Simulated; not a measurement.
Molecular dynamics of C2O2

Input file:

```yaml
crystal:
  periodic: [false, false, false]
  atoms:
    - { symbol: O, position_ang: [-0.186871, -0.086554, 2.093157] }
    - { symbol: C, position_ang: [0.404532, 0.334764, 1.211044] }
    - { symbol: C, position_ang: [-0.364519, -0.383595, -1.222411] }
    - { symbol: O, position_ang: [0.202357, 0.075085, -2.101991] }
basis:
  gaussian: { orbitals: "6-31G*" }
hamiltonian:
  xc: lda
md:
  timestep: 2.0
  n_steps: 166
  ensemble: nvt_langevin
  temperature: 1000.0
  initial_velocities: maxwell_boltzmann
  seed: 829719
  friction: 0.05
```

Launched with:

```bash
$ dft run input.yaml --threads 1 --pin off --max-ram 2048MiB --backend cpu --events-out ev --progress --plain --runs-dir out
```

It starts from a relaxed structure.

Output, in part (one step line in 2, the closing report, with atoms numbered from 0):

```
md step     0: t =     0.00 fs  T =   750.0 K  F+E_penalty+E_count = -6117.82162999 eV  E_kin = 0.387780 eV  (23 SCF iters)
md step     2: t =     4.00 fs  T =   685.5 K  F+E_penalty+E_count = -6117.48806594 eV  E_kin = 0.354406 eV  (27 SCF iters)
md step     4: t =     8.00 fs  T =  1661.9 K  F+E_penalty+E_count = -6117.79577625 eV  E_kin = 0.859281 eV  (28 SCF iters)
md step     6: t =    12.00 fs  T =   954.1 K  F+E_penalty+E_count = -6117.54935729 eV  E_kin = 0.493301 eV  (28 SCF iters)
md step     8: t =    16.00 fs  T =  1055.6 K  F+E_penalty+E_count = -6117.79296608 eV  E_kin = 0.545793 eV  (28 SCF iters)
md step    10: t =    20.00 fs  T =  1203.1 K  F+E_penalty+E_count = -6117.63444261 eV  E_kin = 0.622044 eV  (27 SCF iters)
md step    12: t =    24.00 fs  T =  1319.1 K  F+E_penalty+E_count = -6117.71366661 eV  E_kin = 0.682016 eV  (28 SCF iters)
md step    14: t =    28.00 fs  T =  1208.9 K  F+E_penalty+E_count = -6117.41748606 eV  E_kin = 0.625065 eV  (28 SCF iters)
md step    16: t =    32.00 fs  T =  1208.4 K  F+E_penalty+E_count = -6117.70947977 eV  E_kin = 0.624812 eV  (25 SCF iters)
md step    18: t =    36.00 fs  T =   769.6 K  F+E_penalty+E_count = -6117.60201565 eV  E_kin = 0.397926 eV  (28 SCF iters)
md step    20: t =    40.00 fs  T =   555.8 K  F+E_penalty+E_count = -6117.69168349 eV  E_kin = 0.287382 eV  (28 SCF iters)
md step    22: t =    44.00 fs  T =   652.9 K  F+E_penalty+E_count = -6117.70171659 eV  E_kin = 0.337551 eV  (29 SCF iters)
md step    24: t =    48.00 fs  T =   564.7 K  F+E_penalty+E_count = -6117.69836864 eV  E_kin = 0.291996 eV  (27 SCF iters)
md step    26: t =    52.00 fs  T =   569.1 K  F+E_penalty+E_count = -6117.72802836 eV  E_kin = 0.294230 eV  (28 SCF iters)
md step    28: t =    56.00 fs  T =   754.9 K  F+E_penalty+E_count = -6117.68961902 eV  E_kin = 0.390300 eV  (28 SCF iters)
md step    30: t =    60.00 fs  T =   821.8 K  F+E_penalty+E_count = -6117.69174694 eV  E_kin = 0.424878 eV  (28 SCF iters)
md step    32: t =    64.00 fs  T =  1232.6 K  F+E_penalty+E_count = -6117.74944589 eV  E_kin = 0.637297 eV  (27 SCF iters)
md step    34: t =    68.00 fs  T =  1768.5 K  F+E_penalty+E_count = -6117.72885285 eV  E_kin = 0.914393 eV  (25 SCF iters)
md step    36: t =    72.00 fs  T =  1263.9 K  F+E_penalty+E_count = -6117.76394280 eV  E_kin = 0.653508 eV  (27 SCF iters)
md step    38: t =    76.00 fs  T =  1275.3 K  F+E_penalty+E_count = -6117.73442487 eV  E_kin = 0.659375 eV  (27 SCF iters)
md step    40: t =    80.00 fs  T =  1463.4 K  F+E_penalty+E_count = -6117.74809274 eV  E_kin = 0.756651 eV  (27 SCF iters)
md step    42: t =    84.00 fs  T =  1194.8 K  F+E_penalty+E_count = -6117.70075484 eV  E_kin = 0.617775 eV  (27 SCF iters)
md step    44: t =    88.00 fs  T =  1021.7 K  F+E_penalty+E_count = -6117.74203630 eV  E_kin = 0.528265 eV  (28 SCF iters)
md step    46: t =    92.00 fs  T =   782.0 K  F+E_penalty+E_count = -6117.63045012 eV  E_kin = 0.404345 eV  (28 SCF iters)
md step    48: t =    96.00 fs  T =  1137.5 K  F+E_penalty+E_count = -6117.72805339 eV  E_kin = 0.588108 eV  (29 SCF iters)
md step    50: t =   100.00 fs  T =  1773.3 K  F+E_penalty+E_count = -6117.70217680 eV  E_kin = 0.916850 eV  (28 SCF iters)
md step    52: t =   104.00 fs  T =   746.5 K  F+E_penalty+E_count = -6117.70144981 eV  E_kin = 0.385990 eV  (28 SCF iters)
md step    54: t =   108.00 fs  T =  1082.7 K  F+E_penalty+E_count = -6117.69674062 eV  E_kin = 0.559800 eV  (28 SCF iters)
md step    56: t =   112.00 fs  T =  1343.6 K  F+E_penalty+E_count = -6117.67380408 eV  E_kin = 0.694684 eV  (28 SCF iters)
md step    58: t =   116.00 fs  T =  1106.5 K  F+E_penalty+E_count = -6117.69270352 eV  E_kin = 0.572080 eV  (28 SCF iters)
md step    60: t =   120.00 fs  T =  1551.1 K  F+E_penalty+E_count = -6117.68776114 eV  E_kin = 0.802005 eV  (27 SCF iters)
md step    62: t =   124.00 fs  T =  1321.3 K  F+E_penalty+E_count = -6117.65133305 eV  E_kin = 0.683187 eV  (28 SCF iters)
md step    64: t =   128.00 fs  T =  1333.7 K  F+E_penalty+E_count = -6117.57253489 eV  E_kin = 0.689577 eV  (28 SCF iters)
md step    66: t =   132.00 fs  T =  1557.1 K  F+E_penalty+E_count = -6117.47568230 eV  E_kin = 0.805099 eV  (28 SCF iters)
md step    68: t =   136.00 fs  T =  1535.6 K  F+E_penalty+E_count = -6117.64085022 eV  E_kin = 0.793984 eV  (28 SCF iters)
md step    70: t =   140.00 fs  T =   427.6 K  F+E_penalty+E_count = -6117.29534140 eV  E_kin = 0.221106 eV  (28 SCF iters)
md step    72: t =   144.00 fs  T =   803.0 K  F+E_penalty+E_count = -6117.73476624 eV  E_kin = 0.415193 eV  (28 SCF iters)
md step    74: t =   148.00 fs  T =   638.4 K  F+E_penalty+E_count = -6117.37466804 eV  E_kin = 0.330087 eV  (28 SCF iters)
md step    76: t =   152.00 fs  T =   722.0 K  F+E_penalty+E_count = -6117.71388135 eV  E_kin = 0.373290 eV  (28 SCF iters)
md step    78: t =   156.00 fs  T =   267.5 K  F+E_penalty+E_count = -6117.56600491 eV  E_kin = 0.138294 eV  (28 SCF iters)
md step    80: t =   160.00 fs  T =   954.3 K  F+E_penalty+E_count = -6117.71971131 eV  E_kin = 0.493432 eV  (28 SCF iters)
md step    82: t =   164.00 fs  T =   929.4 K  F+E_penalty+E_count = -6117.62856641 eV  E_kin = 0.480517 eV  (27 SCF iters)
md step    84: t =   168.00 fs  T =   815.6 K  F+E_penalty+E_count = -6117.72313747 eV  E_kin = 0.421701 eV  (27 SCF iters)
md step    86: t =   172.00 fs  T =   862.3 K  F+E_penalty+E_count = -6117.71963751 eV  E_kin = 0.445869 eV  (26 SCF iters)
md step    88: t =   176.00 fs  T =  1275.3 K  F+E_penalty+E_count = -6117.70324852 eV  E_kin = 0.659392 eV  (28 SCF iters)
md step    90: t =   180.00 fs  T =  1609.7 K  F+E_penalty+E_count = -6117.69953971 eV  E_kin = 0.832280 eV  (29 SCF iters)
md step    92: t =   184.00 fs  T =   763.1 K  F+E_penalty+E_count = -6117.71963688 eV  E_kin = 0.394578 eV  (27 SCF iters)
md step    94: t =   188.00 fs  T =   498.3 K  F+E_penalty+E_count = -6117.63910307 eV  E_kin = 0.257645 eV  (27 SCF iters)
md step    96: t =   192.00 fs  T =  1014.0 K  F+E_penalty+E_count = -6117.74072936 eV  E_kin = 0.524255 eV  (27 SCF iters)
md step    98: t =   196.00 fs  T =   607.3 K  F+E_penalty+E_count = -6117.66021169 eV  E_kin = 0.314005 eV  (28 SCF iters)
md step   100: t =   200.00 fs  T =   408.6 K  F+E_penalty+E_count = -6117.71595203 eV  E_kin = 0.211248 eV  (28 SCF iters)
md step   102: t =   204.00 fs  T =   582.0 K  F+E_penalty+E_count = -6117.67311315 eV  E_kin = 0.300930 eV  (27 SCF iters)
md step   104: t =   208.00 fs  T =   516.3 K  F+E_penalty+E_count = -6117.71449150 eV  E_kin = 0.266966 eV  (27 SCF iters)
md step   106: t =   212.00 fs  T =   440.6 K  F+E_penalty+E_count = -6117.67138861 eV  E_kin = 0.227831 eV  (27 SCF iters)
md step   108: t =   216.00 fs  T =   676.7 K  F+E_penalty+E_count = -6117.71498548 eV  E_kin = 0.349876 eV  (25 SCF iters)
md step   110: t =   220.00 fs  T =   319.4 K  F+E_penalty+E_count = -6117.58570531 eV  E_kin = 0.165119 eV  (28 SCF iters)
md step   112: t =   224.00 fs  T =   646.5 K  F+E_penalty+E_count = -6117.63646522 eV  E_kin = 0.334261 eV  (28 SCF iters)
md step   114: t =   228.00 fs  T =   812.3 K  F+E_penalty+E_count = -6117.61430273 eV  E_kin = 0.419986 eV  (28 SCF iters)
md step   116: t =   232.00 fs  T =   947.8 K  F+E_penalty+E_count = -6117.62905888 eV  E_kin = 0.490036 eV  (28 SCF iters)
md step   118: t =   236.00 fs  T =   370.3 K  F+E_penalty+E_count = -6117.57194922 eV  E_kin = 0.191464 eV  (28 SCF iters)
md step   120: t =   240.00 fs  T =   719.1 K  F+E_penalty+E_count = -6117.70957788 eV  E_kin = 0.371797 eV  (28 SCF iters)
md step   122: t =   244.00 fs  T =   319.4 K  F+E_penalty+E_count = -6117.50013198 eV  E_kin = 0.165150 eV  (27 SCF iters)
md step   124: t =   248.00 fs  T =   680.4 K  F+E_penalty+E_count = -6117.73427608 eV  E_kin = 0.351810 eV  (27 SCF iters)
md step   126: t =   252.00 fs  T =   499.7 K  F+E_penalty+E_count = -6117.47206184 eV  E_kin = 0.258347 eV  (25 SCF iters)
md step   128: t =   256.00 fs  T =   649.7 K  F+E_penalty+E_count = -6117.62655026 eV  E_kin = 0.335946 eV  (27 SCF iters)
md step   130: t =   260.00 fs  T =   779.3 K  F+E_penalty+E_count = -6117.51484677 eV  E_kin = 0.402953 eV  (28 SCF iters)
md step   132: t =   264.00 fs  T =  1345.0 K  F+E_penalty+E_count = -6117.66959130 eV  E_kin = 0.695425 eV  (29 SCF iters)
md step   134: t =   268.00 fs  T =  1047.4 K  F+E_penalty+E_count = -6117.49462295 eV  E_kin = 0.541549 eV  (28 SCF iters)
md step   136: t =   272.00 fs  T =  1485.1 K  F+E_penalty+E_count = -6117.66896146 eV  E_kin = 0.767880 eV  (28 SCF iters)
md step   138: t =   276.00 fs  T =  1059.3 K  F+E_penalty+E_count = -6117.47016531 eV  E_kin = 0.547703 eV  (28 SCF iters)
md step   140: t =   280.00 fs  T =  1115.7 K  F+E_penalty+E_count = -6117.58936156 eV  E_kin = 0.576867 eV  (28 SCF iters)
md step   142: t =   284.00 fs  T =   789.1 K  F+E_penalty+E_count = -6117.58818917 eV  E_kin = 0.408004 eV  (28 SCF iters)
md step   144: t =   288.00 fs  T =  1117.1 K  F+E_penalty+E_count = -6117.58309785 eV  E_kin = 0.577600 eV  (24 SCF iters)
md step   146: t =   292.00 fs  T =  1312.3 K  F+E_penalty+E_count = -6117.71388837 eV  E_kin = 0.678499 eV  (27 SCF iters)
md step   148: t =   296.00 fs  T =  1323.8 K  F+E_penalty+E_count = -6117.51399188 eV  E_kin = 0.684452 eV  (28 SCF iters)
md step   150: t =   300.00 fs  T =  1829.2 K  F+E_penalty+E_count = -6117.71734035 eV  E_kin = 0.945785 eV  (28 SCF iters)
md step   152: t =   304.00 fs  T =  1229.3 K  F+E_penalty+E_count = -6117.52573944 eV  E_kin = 0.635600 eV  (28 SCF iters)
md step   154: t =   308.00 fs  T =  1383.6 K  F+E_penalty+E_count = -6117.68244968 eV  E_kin = 0.715352 eV  (27 SCF iters)
md step   156: t =   312.00 fs  T =  1038.7 K  F+E_penalty+E_count = -6117.51479828 eV  E_kin = 0.537063 eV  (28 SCF iters)
md step   158: t =   316.00 fs  T =  1085.3 K  F+E_penalty+E_count = -6117.67551724 eV  E_kin = 0.561158 eV  (27 SCF iters)
md step   160: t =   320.00 fs  T =  1225.6 K  F+E_penalty+E_count = -6117.67195221 eV  E_kin = 0.633677 eV  (27 SCF iters)
md step   162: t =   324.00 fs  T =  1436.0 K  F+E_penalty+E_count = -6117.70716352 eV  E_kin = 0.742452 eV  (25 SCF iters)
md step   164: t =   328.00 fs  T =  1488.4 K  F+E_penalty+E_count = -6117.70914615 eV  E_kin = 0.769561 eV  (27 SCF iters)
md step   166: t =   332.00 fs  T =   919.0 K  F+E_penalty+E_count = -6117.70407053 eV  E_kin = 0.475136 eV  (25 SCF iters)
Total energy: -6117.70408466 eV, -224.8214783825 hartree
Atom 0 at     0.567779    -0.205984     1.966765 Å, force    -0.152132    -0.928975    -0.060340 eV/Å
Atom 1 at     0.748312     0.913216     2.007160 Å, force     0.149303     0.915703     0.006856 eV/Å
Atom 2 at    -0.160014     0.037831    -2.041709 Å, force     0.814273    -0.681890     0.667662 eV/Å
Atom 3 at     0.591237    -0.590809    -1.433187 Å, force    -0.811444     0.695162    -0.614178 eV/Å
Dipole moment:     0.014237    -0.063341     0.013589 e Å
```

All steps were run. A run of 0.33 ps of so small a system gives no equilibrium averages.

The same pairs are bonded in the first frame and the last. Pairs count as bonded within 1.25 times the sum of covalent radii (0.12 Å more for H–H).

Last frame:

```xyz
4
Properties=species:S:1:pos:R:3
O 0.568 -0.206 1.967
C 0.748 0.913 2.007
C -0.160 0.038 -2.042
O 0.591 -0.591 -1.433
```

The run took 3.2 min on 1 CPU thread of a shared host.
